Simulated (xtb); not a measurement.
xtb input (GFN2-xTB):

```bash
xtb mol.xyz --gfn 2 --ohess tight --chrg 0 --uhf 0
```
mol.xyz:
```
12

C      0.00402273     1.04274442     0.13470938
C      0.02257642    -1.09017883     0.12995987
C     -1.06183551     0.02824606    -0.12015804
C      1.08375478    -0.02701102    -0.10975972
H     -0.01362533     1.94777432    -0.45779006
H     -0.01104950     1.37468611     1.22028118
H      0.00963208    -1.97502721    -0.41685503
H     -0.03779613    -1.34624117     1.20021375
H     -2.01785157    -0.03713106     0.47913259
H     -1.33707983    -0.03100687    -1.23824815
H      1.98202966    -0.02269073     0.44786564
H      1.32191350    -0.00008952    -1.19626429
```

End of the output:

```
   ------------------------------------------------------------------------
       1     86.39    -1.11517 ( 89.91%)    -0.89357 ( 10.09%)    -1.09281
   ------------------------------------------------------------------------

   temp. (K)  partition function   enthalpy   heat capacity  entropy
                                   cal/mol     cal/K/mol   cal/K/mol   J/K/mol
 298.15  VIB   3.43                  886.373      8.188      5.349
         ROT  0.796E+04              888.752      2.981     20.830
         INT  0.273E+05             1775.126     11.169     26.179
         TR   0.407E+27             1481.254      4.968     37.978
         TOT                        3256.3796    16.1374    64.1568   268.4320

       T/K    H(0)-H(T)+PV         H(T)/Eh          T*S/Eh         G(T)/Eh
   ------------------------------------------------------------------------
    298.15    0.518937E-02    0.114951E+00    0.304830E-01    0.844685E-01
   ------------------------------------------------------------------------

         :::::::::::::::::::::::::::::::::::::::::::::::::::::
         ::                  THERMODYNAMIC                  ::
         :::::::::::::::::::::::::::::::::::::::::::::::::::::
         :: total free energy         -12.539210785100 Eh   ::
         ::.................................................::
         :: total energy              -12.623679275661 Eh   ::
         :: zero point energy           0.109762084173 Eh   ::
         :: G(RRHO) w/o ZPVE           -0.025293593612 Eh   ::
         :: G(RRHO) contrib.            0.084468490561 Eh   ::
         :::::::::::::::::::::::::::::::::::::::::::::::::::::

optimized geometry written to: xtbopt.xyz

           -------------------------------------------------
          | TOTAL ENERGY              -12.623679275661 Eh   |
          | TOTAL ENTHALPY            -12.508727820218 Eh   |
          | TOTAL FREE ENERGY         -12.539210785100 Eh   |
          | GRADIENT NORM               0.000218104876 Eh/α |
          | HOMO-LUMO GAP              12.527302957982 eV   |
           -------------------------------------------------

------------------------------------------------------------------------
------------------------------------------------------------------------
Note: The following floating-point exceptions are signalling: IEEE_UNDERFLOW_FLAG IEEE_DENORMAL
normal termination of xtb
 total:
 SCF:
 ANC optimizer:
 analytical hessian:
```
